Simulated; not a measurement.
We consider rock-salt CsF, described by RPBE (plane waves, PAW).

Numerical settings: plane-wave cutoff 520 eV, 10×10×10 k mesh, Fermi–Dirac smearing 0.01 eV, scalar-relativistic PAW data made under PBE.

Pressure at four volumes; x = ln(V/31.657 Å³). One pressure is withheld.

```tsv
V (Å³/atom)	x	P (GPa)
29.758	-0.0619	?
30.391	-0.0408	0.687
31.657	0.0000	0.000
33.557	0.0583	-0.772
```

Problem. Pass a parabola P(x) through the three rows shown, estimate the bulk modulus and its pressure derivative near zero pressure, and predict the withheld pressure.

Solution. Slopes between the rows: (0.000 − (0.687))/(0.0000 − (-0.0408)) = -16.84 and (-0.772 − (0.000))/(0.0583 − (0.0000)) = -13.24 GPa. Their difference over the span 0.0991 is c = 3.60/0.0991 = 36.3 GPa, so P(x) = 0.687 + (-16.84)(x − (-0.0408)) + 36.3 (x − (-0.0408))(x − (0.0000)). At the middle row B = −dP/dx = −[-16.84 + 36.3 × 0.0408] = 15.4 GPa, and B′ = dB/dP = 2c/B = 4.7. At x = -0.0619 the parabola gives 1.090 GPa; the run gives 1.097 GPa. The Birch–Murnaghan fit to the energies at all volumes has B0 = 15.2 GPa and B′ = 4.9.

Note: the cell is over a tenth larger than the published one: the level's own overestimate first of all, though another phase or state, or a fault of the published cell, is possible.

Spin–orbit coupling is not included.

The program is a code for electronic structure.
